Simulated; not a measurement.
Compare A (`CC(O)(F)CO`) with its isomer B (`CCOC(O)F`).

Program: an electronic-structure code. Geometries: PBE0-D4/def2-TZVP. ΔE: electronic, gas phase. CCSD(T)/CBS is the MP2 limit (def2-TZVPP, def2-QZVPP) plus CCSD(T) − MP2 in def2-TZVPP, frozen cores. Functionals use def2-TZVPP. Each species was taken in one conformer, which may not be the lowest.

(1) Which isomer does CCSD(T)/CBS put lower? Give the gap. (An estimate is asked.)

(2) Give E(B) − E(A) in kcal/mol with r2SCAN-D4, CCSD/def2-TZVPP, B2PLYP, ωB97M-V, MP2/def2-TZVPP, HF/def2-TZVPP, PBE0-D4. (An estimate is asked.)

Largest T1 diagnostic: 0.011.

## Answers

(1) Computed: A, by 6.3 kcal/mol.

(2) The calculation gave: r2SCAN-D4 4.8, CCSD/def2-TZVPP 5.2, B2PLYP 4.4, ωB97M-V 5.4, MP2/def2-TZVPP 5.9, HF/def2-TZVPP 2.5, PBE0-D4 4.7. None reverses the order clearly.

In def2-TZVPP, CCSD(T) changes the Hartree–Fock value by +2.8 kcal/mol (the triples alone add +0.1 kcal/mol) and MP2 changes it by +3.4 kcal/mol.

Wall-clock times of runs on species here (13 atoms): PBE0-D4/def2-TZVPP single point (2 runs), 1.4 to 4 s each; PBE0-D4/def2-TZVP relaxation (2 runs), 6 to 20 s each. They ran on one NVIDIA H100 GPU, with 2 threads of AMD EPYC 7R13. The hosts and some GPUs were shared, and the program was a development build.
